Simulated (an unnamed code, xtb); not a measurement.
Pulling on the C1–C2 bond in C2H6 (SMILES CC) (multiplicity 1 held, fragments rigid). Energies count from the point at 1.526 Å.
Geometry at that point (charge 0, multiplicity 1):
```xyz
8

C     -0.75866     0.08124    -0.01306
C      0.75866    -0.08124     0.01306
H     -1.21870    -0.60098    -0.73078
H     -1.04441     1.09686    -0.29418
H     -1.19697    -0.12538     0.96539
H      1.04441    -1.09686     0.29418
H      1.21870     0.60098     0.73078
H      1.19697     0.12538    -0.96539
```

U- levels take the lowest unrestricted solution at each point, which mixes spins at long bonds. Curves can end on different states.

Run with the unnamed code; xtb for the GFN methods.  The GFN methods have no spin term and hold the electronic entropy of 300 K.

One of these levels gives 3.629 eV for the energy at R = 4.884 Å. Which one is it?
(A) U-PBE/cc-pVTZ
(B) GFN2-xTB
(C) U-HF/cc-pVTZ

C, U-HF/cc-pVTZ. The others give 6.344 (GFN2-xTB), 4.976 (U-PBE/cc-pVTZ)

Doubts at one or more of the structures used: a spin-contaminated determinant (U-HF/cc-pVTZ, U-PBE/cc-pVTZ).
